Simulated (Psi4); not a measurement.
# C3H4O2 (methylglyoxal) at OMP2/6-31G(d) (density fitting for correlation, spherical functions)

Aim: the vertical singlet–triplet gap of C3H4O2 (methylglyoxal) at OMP2/6-31G* (density fitting for correlation, spherical functions), from 2 runs. 

The results are computed with Psi4 1.11.

2 further runs of the same task are left out: 2 set aside as unsound or not needed. Runs told in other sessions of the task aren't counted.

## 1. The structure to begin with

C3H4O2 has 9 atoms, charge 0, and is taken as a singlet. As SMILES, `CC(=O)C=O`. Geometry: relaxed at PBE0-D4/def2-TZVP. This is one conformer, not always the lowest.

Bond lengths: C1–C2 1.491 Å, C2–O3 1.205 Å, C2–C4 1.530 Å, C4–O5 1.197 Å, C1–H6 1.093 Å, C1–H7 1.088 Å, C1–H8 1.093 Å, C4–H9 1.109 Å. Some angles: C1–C2–O3 125.3°, C1–C2–C4 117.2°, O3–C2–C4 117.5°, C2–C4–O5 123.3°, C2–C1–H6 109.8°, C2–C1–H7 110.1°, C2–C1–H8 109.7°, C2–C4–H9 113.2°, O5–C4–H9 123.5°, H6–C1–H7 110.6°.

## 2. A single-point energy at OMP2/6-31G(d) (density fitting for correlation, spherical functions)

Contents of c3h4o2.json:

```json
{
  "schema_name": "qcschema_input",
  "schema_version": 1,
  "molecule": {
    "schema_name": "qcschema_molecule",
    "schema_version": 2,
    "symbols": ["C", "C", "O", "C", "O", "H", "H", "H", "H"],
    "geometry": [-0.05090922, -1.83244853, -1.22561967, 0.88607368, -0.07264107, 0.76652961, 2.66045092, -0.46234039, 2.1383196, -0.52358642, 2.43039567, 1.08785864, -2.31224999, 3.01889418, -0.16684392, -2.03782396, -2.28208996, -0.8838627, 1.08593112, -3.54482385, -1.24786175, 0.01428633, -0.89650497, -3.06640189, 0.27780864, 3.64157783, 2.5978632],
    "molecular_charge": 0,
    "molecular_multiplicity": 1,
    "fix_symmetry": "c1"
  },
  "driver": "energy",
  "model": {
    "method": "omp2",
    "basis": "6-31G*"
  },
  "keywords": {
    "reference": "rhf",
    "puream": true,
    "e_convergence": 1e-09,
    "d_convergence": 1e-08,
    "scf_type": "pk",
    "num_frozen_docc": 5
  }
}
```

Launch:

```sh
$ psi4 --qcschema c3h4o2.json -n 1 --memory 2200MB
```

stdout:

```text
Psi4 1.11 release

   => Loading Basis Set <=

    Name: 6-31G*
    Role: ORBITAL
    Keyword: BASIS

         ---------------------------------------------------------
                                   SCF
                              RHF Reference
                        1 Threads,   2098 MiB Core
         ---------------------------------------------------------

  ==> Geometry <==

    Molecular point group: c1
    Full point group: C1

    Geometry (in Bohr), charge = 0, multiplicity = 1:

       Center              X                  Y                   Z               Mass
    ------------   -----------------  -----------------  -----------------  -----------------
         C           -0.170921498231    -2.444624100745    -1.731834973386    12.000000000000
         C            0.766061401769    -0.684816640745     0.260314306614    12.000000000000
         O            2.540438641769    -1.074515960745     1.632104296614    15.994914619570
         C           -0.643598698231     1.818220099255     0.581643336614    12.000000000000
         O           -2.432262268231     2.406718609255    -0.673059223386    15.994914619570
         H           -2.157836238231    -2.894265530745    -1.390078003386     1.007825032230
         H            0.965918841769    -4.156999420745    -1.754077053386     1.007825032230
         H           -0.105725948231    -1.508680540745    -3.572617193386     1.007825032230
         H            0.157796361769     3.029402259255     2.091647896614     1.007825032230

  Running in c1 symmetry.

  Rotational constants: A =      0.30691  B =      0.14909  C =      0.10221 [cm^-1]
  Rotational constants: A =   9200.92914  B =   4469.45987  C =   3064.27435 [MHz]
  Nuclear repulsion =  160.594026071262249

  Charge       = 0
  Multiplicity = 1
  Electrons    = 38
  Nalpha       = 19
  Nbeta        = 19

  ==> Algorithm <==

  SCF Algorithm Type is PK.
  DIIS enabled.
  MOM disabled.
  Fractional occupation disabled.
  Guess Type is SAD.
  Energy threshold   = 1.00e-09
  Density threshold  = 1.00e-08
  Integral threshold = 1.00e-12

  ==> Primary Basis <==

  Basis Set: 6-31G*
    Blend: 6-31G*
    Number of shells: 38
    Number of basis functions: 78
    Number of Cartesian functions: 83
    Spherical Harmonics?: true
    Max angular momentum: 2

  ==> Integral Setup <==

  Using in-core PK algorithm.
   Calculation information:
      Number of atoms:                   9
      Number of AO shells:              38
      Number of primitives:             91
      Number of atomic orbitals:        83
      Number of basis functions:        78

      Integral cutoff                 1.00e-12
      Number of threads:                 1

  Performing in-core PK
  Using 9495642 doubles for integral storage.
  We computed 260716 shell quartets total.
  Whereas there are 274911 unique shell quartets.

  ==> DiskJK: Disk-Based J/K Matrices <==

    J tasked:                  Yes
    K tasked:                  Yes
    wK tasked:                  No
    Memory [MiB]:             1573
    Schwarz Cutoff:          1E-12

  Minimum eigenvalue in the overlap matrix is 4.7941555731E-03.
  Reciprocal condition number of the overlap matrix is 9.8987646483E-04.
    Using symmetric orthogonalization.

  ==> Pre-Iterations <==

  SCF Guess: Superposition of Atomic Densities via on-the-fly atomic UHF (no occupation information).

   -------------------------
    Irrep   Nso     Nmo
   -------------------------
     A         78      78
   -------------------------
    Total      78      78
   -------------------------

  ==> Iterations <==

                        Total Energy        Delta E     RMS |[F,P]|

   @RHF iter SAD:  -264.52026530075955   -2.64520e+02   0.00000e+00
   @RHF iter   1:  -265.48478091917235   -9.64516e-01   7.32687e-03 ADIIS/DIIS
   @RHF iter   2:  -265.56461595271185   -7.98350e-02   5.73828e-03 ADIIS/DIIS
   @RHF iter   3:  -265.63627652125689   -7.16606e-02   6.79566e-04 ADIIS/DIIS
   @RHF iter   4:  -265.63860949641435   -2.33298e-03   2.34364e-04 ADIIS/DIIS
   @RHF iter   5:  -265.63891130643611   -3.01810e-04   7.65187e-05 DIIS
   @RHF iter   6:  -265.63895934434009   -4.80379e-05   2.93294e-05 DIIS
   @RHF iter   7:  -265.63896520515641   -5.86082e-06   1.15351e-05 DIIS
   @RHF iter   8:  -265.63896588565120   -6.80495e-07   4.36703e-06 DIIS
   @RHF iter   9:  -265.63896598521507   -9.95639e-08   7.61351e-07 DIIS
   @RHF iter  10:  -265.63896598852165   -3.30658e-09   1.81278e-07 DIIS
   @RHF iter  11:  -265.63896598875647   -2.34820e-10   3.62084e-08 DIIS
   @RHF iter  12:  -265.63896598876624   -9.77707e-12   1.16718e-08 DIIS
   @RHF iter  13:  -265.63896598876750   -1.25056e-12   5.33979e-09 DIIS
  Energy and wave function converged.

  ==> Post-Iterations <==

    Orbital Energies [Eh]
    ---------------------

    Doubly Occupied:

       1A    -20.604127     2A    -20.592223     3A    -11.355927
       4A    -11.354720     5A    -11.243783     6A     -1.438942
       7A     -1.419306     8A     -1.040163     9A     -0.921777
      10A     -0.766074    11A     -0.702348    12A     -0.686847
      13A     -0.629535    14A     -0.626840    15A     -0.576091
      16A     -0.555530    17A     -0.512610    18A     -0.510286
      19A     -0.418357

    Virtual:

      20A      0.067175    21A      0.219710    22A      0.246103
      23A      0.267456    24A      0.302384    25A      0.324602
      26A      0.382856    27A      0.403694    28A      0.481423
      29A      0.520614    30A      0.718252    31A      0.728390
      32A      0.759514    33A      0.786643    34A      0.866480
      35A      0.868390    36A      0.911001    37A      0.971719
      38A      0.986016    39A      1.053576    40A      1.075016
      41A      1.105414    42A      1.108497    43A      1.171085
      44A      1.192637    45A      1.206079    46A      1.271263
      47A      1.285951    48A      1.320522    49A      1.362307
      50A      1.382141    51A      1.550443    52A      1.580511
      53A      1.666553    54A      1.787782    55A      1.881077
      56A      1.962558    57A      1.982799    58A      1.989262
      59A      2.036351    60A      2.082945    61A      2.104986
      62A      2.195783    63A      2.238373    64A      2.287544
      65A      2.360182    66A      2.430280    67A      2.469533
      68A      2.548966    69A      2.657818    70A      2.668722
      71A      2.780938    72A      2.859187    73A      2.902423
      74A      2.941499    75A      3.229578    76A      3.305378
      77A      3.367895    78A      3.415405

    Final Occupation by Irrep:
              A
    DOCC [    19 ]
    NA   [    19 ]
    NB   [    19 ]

  @RHF Final Energy:  -265.63896598876750

   => Energetics <=

    Nuclear Repulsion Energy =            160.5940260712622489
    One-Electron Energy =                -680.5550128319413261
    Two-Electron Energy =                 254.3220207719116672
    Total Energy =                       -265.6389659887674952

Computation Completed

Properties will be evaluated at   0.000000,   0.000000,   0.000000 [a0]

Properties computed using the SCF density matrix

 Multipole Moments:

 ------------------------------------------------------------------------------------
     Multipole            Electronic (a.u.)      Nuclear  (a.u.)        Total (a.u.)
 ------------------------------------------------------------------------------------

 L = 1.  Multiply by 2.5417464519 to convert [e a0] to [Debye]
 Dipole X            :          0.4722638           -0.5651888           -0.0929249
 Dipole Y            :          2.5000083           -2.7402459           -0.2402376
 Dipole Z            :          2.0496781           -2.2920277           -0.2423497
 Magnitude           :                                                    0.3536701

 ------------------------------------------------------------------------------------

	total time  =          1 seconds =       0.02 minutes
  Constructing Basis Sets for DFOCC...

   => Loading Basis Set <=

    Name: (6-31G* AUX)
    Role: JKFIT
    Keyword: DF_BASIS_SCF

   => Loading Basis Set <=

    Name: (6-31G* AUX)
    Role: RIFIT
    Keyword: DF_BASIS_CC

  Module DFOCC Options:
  ----------------------------------------------------------------------------
  ACTIVE                        => (empty)
  BASIS_RELATIVISTIC            => (empty)
  BENCH                         => (empty)
  CC_DIIS_MAX_VECS              => (empty)
  CC_DIIS_MIN_VECS              => (empty)
  CC_LAMBDA                     => (empty)
  CC_MAXITER                    => (empty)
  CC_TYPE                       => (empty)
  CHOLESKY                      => FALSE           !
  CHOLESKY_TOLERANCE            => (empty)
  CI_TYPE                       => (empty)
  COMPUT_S2                     => (empty)
  CUBEPROP_BASIS_FUNCTIONS      => (empty)
  CUBEPROP_FILEPATH             => (empty)
  CUBEPROP_ISOCONTOUR_THRESHOLD => (empty)
  CUBEPROP_ORBITALS             => (empty)
  CUBEPROP_TASKS                => (empty)
  CUBIC_BASIS_TOLERANCE         => (empty)
  CUBIC_BLOCK_MAX_POINTS        => (empty)
  CUBIC_GRID_OVERAGE            => (empty)
  CUBIC_GRID_SPACING            => (empty)
  CUTOFF                        => (empty)
  DDX                           => (empty)
  DEBUG                         => (empty)
  DERTYPE                       => (empty)
  DF_BASIS_CC                   => (empty)
  DIE_IF_NOT_CONVERGED          => (empty)
  DKH_ORDER                     => (empty)
  DOCC                          => (empty)
  DO_DIIS                       => (empty)
  DO_LEVEL_SHIFT                => (empty)
  DO_SCS                        => FALSE           !
  DO_SOS                        => FALSE           !
  E3_SCALE                      => (empty)
  EKT_IP                        => (empty)
  EXTERNAL_POTENTIAL_SYMMETRY   => (empty)
  E_CONVERGENCE                 => 1e-09           !
  FREEZE_CORE                   => (empty)
  FREEZE_CORE_POLICY            => (empty)
  FROZEN_DOCC                   => (empty)
  FROZEN_UOCC                   => (empty)
  HESS_TYPE                     => (empty)
  INTEGRAL_CUTOFF               => (empty)
  INTEGRAL_PACKAGE              => (empty)
  LEVEL_SHIFT                   => (empty)
  LINEQ_SOLVER                  => (empty)
  LITERAL_CFOUR                 => (empty)
  LS_THC_BASIS_TOLERANCE        => (empty)
  LS_THC_DF                     => (empty)
  LS_THC_PRUNING_SCHEME         => (empty)
  LS_THC_RADIAL_POINTS          => (empty)
  LS_THC_SPHERICAL_POINTS       => (empty)
  LS_THC_S_EPSILON              => (empty)
  LS_THC_WEIGHTS_TOLERANCE      => (empty)
  MAT_NUM_COLUMN_PRINT          => (empty)
  MAX_MOGRAD_CONVERGENCE        => (empty)
  MAX_RADIAL_MOMENT             => (empty)
  MBIS_D_CONVERGENCE            => (empty)
  MBIS_MAXITER                  => (empty)
  MBIS_PRUNING_SCHEME           => (empty)
  MBIS_RADIAL_POINTS            => (empty)
  MBIS_SPHERICAL_POINTS         => (empty)
  MOLDEN_WITH_VIRTUAL           => (empty)
  MOLDEN_WRITE                  => (empty)
  MO_DIIS_NUM_VECS              => (empty)
  MO_MAXITER                    => (empty)
  MO_STEP_MAX                   => (empty)
  MP2_AMP_TYPE                  => (empty)
  MP2_OS_SCALE                  => (empty)
  MP2_SOS_SCALE                 => (empty)
  MP2_SOS_SCALE2                => (empty)
  MP2_SS_SCALE                  => (empty)
  MP2_TYPE                      => (empty)
  MP_TYPE                       => (empty)
  NAT_ORBS                      => FALSE           !
  NUM_FROZEN_DOCC               => 5               !
  NUM_FROZEN_UOCC               => (empty)
  NUM_GPUS                      => (empty)
  OCC_ORBS_PRINT                => (empty)
  OEPROP                        => (empty)
  OO_SCALE                      => (empty)
  OPT_METHOD                    => (empty)
  ORBITAL_OPTIMIZER_PACKAGE     => (empty)
  ORB_OPT                       => TRUE            !
  ORB_RESP_SOLVER               => (empty)
  ORTH_TYPE                     => (empty)
  PARENT_SYMMETRY               => (empty)
  PCG_BETA_TYPE                 => (empty)
  PCG_CONVERGENCE               => (empty)
  PCG_MAXITER                   => (empty)
  PCM                           => (empty)
  PE                            => (empty)
  PPL_TYPE                      => (empty)
  PRINT                         => (empty)
  PRINT_NOONS                   => (empty)
  PROPERTIES                    => (empty)
  PROPERTIES_ORIGIN             => (empty)
  PUREAM                        => TRUE            !
  QCHF                          => (empty)
  QC_MODULE                     => (empty)
  RAS1                          => (empty)
  RAS2                          => (empty)
  RAS3                          => (empty)
  RAS4                          => (empty)
  READ_SCF_3INDEX               => (empty)
  REGULARIZATION                => (empty)
  REG_PARAM                     => (empty)
  RELATIVISTIC                  => (empty)
  REMP_A                        => (empty)
  RESTRICTED_DOCC               => (empty)
  RESTRICTED_UOCC               => (empty)
  RMS_MOGRAD_CONVERGENCE        => (empty)
  R_CONVERGENCE                 => (empty)
  SCF_TYPE                      => PK              !
  SCREENING                     => (empty)
  SCS_TYPE                      => (empty)
  SOCC                          => (empty)
  SOS_TYPE                      => (empty)
  TRIPLES_IABC_TYPE             => (empty)
  WFN                           => (empty)
  WFN_TYPE                      => DF-OMP2         !
  WRITER_FILE_LABEL             => (empty)
  ZORA_BASIS_TOLERANCE          => (empty)
  ZORA_NR_DEBUG                 => (empty)
  ZORA_PRUNING_SCHEME           => (empty)
  ZORA_RADIAL_POINTS            => (empty)
  ZORA_SPHERICAL_POINTS         => (empty)

	Warning: cc_lambda option is changed to TRUE
	For this residual convergence, default PCG convergence is:     1.00e-07
	For this energy convergence, default RMS orbital gradient is:     3.16e-07
	For this energy convergence, default MAX orbital gradient is:     2.00e-06

 ==============================================================================
 ==============================================================================
 ==============================================================================

                      DF-OMP2 (DF-OO-MP2)

 ==============================================================================
 ==============================================================================
 ==============================================================================

	MO Hessian type is changed to 'HF'
	MO spaces...

	 FC   OCC   VIR   FV
	----------------------
	  5   14    59    0
	Number of basis functions in the DF-HF basis: 442
	Number of basis functions in the DF-CC basis: 336

	Minimum required memory for amplitudes:     15.62 MB

	Computing DF-MP2 energy using SCF MOs (Canonical DF-MP2)...
	=======================================================================
	Nuclear Repulsion Energy (a.u.)    :   160.59402607126225
	DF-HF Energy (a.u.)                :  -265.63896598876750
	REF Energy (a.u.)                  :  -265.63896598876750
	DF-MP2 Correlation Energy (a.u.)   :    -0.71795693964221
	DF-MP2 Total Energy (a.u.)         :  -266.35692292840969
	=======================================================================

	Number of independent-pairs: 1191

 ==============================================================================
 ================ Performing DF-OMP2 iterations... ============================
 ==============================================================================
	            Minimizing DF-MP2-L Functional
	            ------------------------------
 Iter       E_total           DE           RMS MO Grad      MAX MO Grad      RMS T2
 ----    ---------------    ----------     -----------      -----------     ----------
	successfully fired up coupled DIIS...
   1     -266.3686926608     -1.18e-02       5.41e-04         5.13e-03        2.56e-05
   2     -266.3688930604     -2.00e-04       1.84e-04         2.02e-03        3.70e-06
   3     -266.3689283336     -3.53e-05       1.31e-04         1.62e-03        5.45e-07
   4     -266.3689509831     -2.26e-05       1.00e-04         1.24e-03        2.89e-07
   5     -266.3689793312     -2.83e-05       5.07e-05         6.08e-04        2.56e-07
   6     -266.3689861571     -6.83e-06       3.26e-05         4.19e-04        7.55e-08
   7     -266.3689888546     -2.70e-06       2.06e-05         3.37e-04        5.90e-08
   8     -266.3689897697     -9.15e-07       1.55e-05         2.75e-04        2.32e-08
   9     -266.3689904602     -6.90e-07       1.06e-05         2.02e-04        2.71e-08
  10     -266.3689907407     -2.81e-07       8.33e-06         1.58e-04        1.35e-08
  11     -266.3689909730     -2.32e-07       5.62e-06         1.11e-04        1.15e-08
  12     -266.3689910692     -9.62e-08       4.18e-06         7.82e-05        2.95e-09
  13     -266.3689911287     -5.95e-08       2.67e-06         4.66e-05        7.08e-09
  14     -266.3689911488     -2.01e-08       1.87e-06         2.93e-05        1.90e-09
  15     -266.3689911580     -9.24e-09       1.22e-06         1.74e-05        3.11e-09
  16     -266.3689911627     -4.74e-09       6.76e-07         1.08e-05        1.35e-09
  17     -266.3689911639     -1.12e-09       4.63e-07         7.87e-06        1.52e-09
  18     -266.3689911642     -3.04e-10       3.68e-07         7.91e-06        5.96e-10
  19     -266.3689911644     -2.18e-10       3.01e-07         7.21e-06        5.75e-10
  20     -266.3689911646     -2.08e-10       2.40e-07         5.94e-06        6.90e-10
  21     -266.3689911648     -1.77e-10       1.77e-07         4.35e-06        2.17e-10
  22     -266.3689911649     -8.07e-11       1.41e-07         3.12e-06        8.35e-11
  23     -266.3689911649     -4.45e-11       1.12e-07         2.18e-06        7.52e-11
  24     -266.3689911649     -2.98e-11       8.63e-08         1.82e-06        1.09e-10
  25     -266.3689911650     -2.87e-11       5.34e-08         1.21e-06        1.67e-10
  26     -266.3689911650     -1.27e-11       2.40e-08         4.66e-07        5.08e-11
  27     -266.3689911650     -1.19e-12       1.62e-08         3.00e-07        5.22e-11

 ==============================================================================
 ======================== DF-OMP2 ITERATIONS ARE CONVERGED ====================
 ==============================================================================

	Computing MP2 energy using optimized MOs...
	=======================================================================
	Nuclear Repulsion Energy (a.u.)    :   160.59402607126225
	DF-HF Energy (a.u.)                :  -265.63896598876750
	REF Energy (a.u.)                  :  -265.62506992039300
	DF-MP2 Correlation Energy (a.u.)   :    -0.73002517619483
	DF-MP2 Total Energy (a.u.)         :  -266.36899116496232
	=======================================================================

	=======================================================================
	================ DF-OMP2 FINAL RESULTS ================================
	=======================================================================
	Nuclear Repulsion Energy (a.u.)    :   160.59402607126225
	DF-HF Energy (a.u.)                :  -265.63896598876750
	REF Energy (a.u.)                  :  -265.62506992039300
	DF-OMP2 Correlation Energy (a.u.)  :    -0.73002517620375
	Edfomp2 - Eref (a.u.)              :    -0.74392124457825
	DF-OMP2 Total Energy (a.u.)        :  -266.36899116497125
	=======================================================================

	total time  =         10 seconds =       0.17 minutes

    Psi4 run time: 0:00:12.76
```

The result, in JSON:

```text
{
 "driver": "energy",
 "model": {
  "method": "omp2",
  "basis": "6-31G*"
 },
 "success": true,
 "return_result": -266.36899116497125,
 "properties": {
  "calcinfo_nbasis": 78,
  "calcinfo_nmo": 78,
  "calcinfo_nalpha": 19,
  "calcinfo_nbeta": 19,
  "calcinfo_natom": 9,
  "nuclear_repulsion_energy": 160.59402607126225,
  "return_energy": -266.36899116497125,
  "scf_one_electron_energy": -680.5550128319413,
  "scf_two_electron_energy": 254.32202077191167,
  "scf_dipole_moment": [-0.09292494674771384, -0.24023761479961747, -0.2423496634869733],
  "scf_total_energy": -265.6389659887675,
  "scf_iterations": 13,
  "mp2_singles_energy": 0.0,
  "mp2_doubles_energy": -0.7179569396422107,
  "mp2_correlation_energy": -0.7179569396421925,
  "mp2_total_energy": -266.3569229284097
 }
}
```

Run time: 14 s. Hardware: 1 thread of Intel Xeon Platinum 8488C (Sapphire Rapids), shared host; peak memory 0.28 GiB.

(Continued in part 2 of 2.)
